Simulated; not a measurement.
# MgS₂ (singlet): wave-function methods side by side at a displaced geometry (v1), cc-pVDZ

The task here is to estimate one member of a computed series from the others.

Program: an electronic-structure code, Gaussian basis. Level of theory: cc-pVDZ, core rule «outside noble gas», up to 15 orbitals frozen. These are calculated values, not measurements.

To be run: UHF; CCSD(T) on RHF; CCSD(T) on UHF; BCCD(T) on RHF; CISD; CCSDT(Q) on RHF; CCSDT(Q) on UHF.

34 further runs of the same task are left out: 10 for a known fault of the program, 17 that didn't finish, 7 set aside as unsound or not needed.

### The system

The geometry is a PBE0/def2-TZVP stationary point (not a proven minimum) with its atoms shifted at random (size 0.040 Å).

3 atoms, charge 0, spin multiplicity 1.

Atoms are counted from 1 here; the program's logs count them from 0.

Bond lengths: Mg1–S2 2.284 Å, Mg1–S3 2.220 Å. Angles: S2–Mg1–S3 178.6°.

As a file:

```
Mg   -0.01543   -0.00901    0.02164
S    -0.01627   -0.02515   -2.26201
S     0.03170    0.03416    2.24037
```

Set-up of the first run:

The input, in.yaml:

```yaml
crystal:
  periodic: [false, false, false]
  atoms:
    - {symbol: Mg, position_ang: [-0.015433, -0.009008, 0.021640]}
    - {symbol: S, position_ang: [-0.016266, -0.025151, -2.262006]}
    - {symbol: S, position_ang: [0.031698, 0.034159, 2.240366]}
basis:
  gaussian: {orbitals: cc-pVDZ}
magnetization: {spin_polarized: true, initial_magnetization: 0}
hamiltonian: {xc: hf}
output: {orbitals: {seedname: orbitals}}
```

Command:

```bash
$ dft run in.yaml --threads 1 --pin off --events-out ev --progress --plain --max-ram 2393MiB
```

Among the steps run: UHF; CCSD(T) on RHF; CCSD(T) on UHF; BCCD(T) on RHF; CISD; CCSDT(Q) on RHF; CCSDT(Q) on UHF.

One table of the session follows, with a row left open; its other results are not shown here.

```
   method  from RCCSDT(Q) (kcal/mol)
      RHF                    +264.98
      UHF                    +170.28
     RMP2                     +41.77
     UMP2                     +27.76
     CISD                          ?
    RCCSD                     +28.06
    UCCSD                      +5.48
 RCCSD(T)                      -3.53
 UCCSD(T)                      +1.89
  BCCD(T)                      -2.93
   RCCSDT                      +3.26
   UCCSDT                      +1.24
RCCSDT(Q)                          0
UCCSDT(Q)                      +0.89
```

Estimate the missing values for CISD.

**Answer.** from RCCSDT(Q) (kcal/mol): +68.70. In the column «from RCCSDT(Q) (kcal/mol)» it lies between RMP2 (+41.77) and UHF (+170.28).

Among the levels timed on like hardware and quicker than the yardstick, those that no quicker one beats, quickest first: CISD (8 s, +68.70 kcal/mol); RCCSD(T) (19 s, -3.53 kcal/mol); BCCD(T) (20 s, -2.93 kcal/mol).

The program flags RCCSD(T), BCCD(T), RCCSDT(Q) as in doubt (see the logs), so the zero of the table is itself unsure.

To keep in mind: The determinant is far from a pure spin state, so its energy mixes those of several spin states (harmless only where they are near-degenerate, as at dissociation). The report flags that the cluster equations may have other roots. The program flags RCCSD(T), BCCD(T), RCCSDT(Q) as in doubt, so the zero of the table is itself unsure. Warnings: restricted reference is unstable; spin contamination; large T1 diagnostic. Restricted and unrestricted rows rest on different reference determinants; where their highest levels disagree by more than a few hundredths of an eV, they describe different states and don't form one ladder. Warnings in the runs' records: other roots.

Run times: 7 timed runs behind this (inputs of 3 atoms) took 8 s to 3.1 min of wall time each (median 25 s), on one thread of Arm Neoverse V2. Of these: BCCD(T)/cc-pVDZ, 20 s; CCSD(T)/cc-pVDZ (2 runs), 19 to 59 s each; CCSDT(Q)/cc-pVDZ (2 runs), 52 s to 3.1 min each. Each time covers all that its run computed. The hosts were shared with other jobs. The program was a development build.
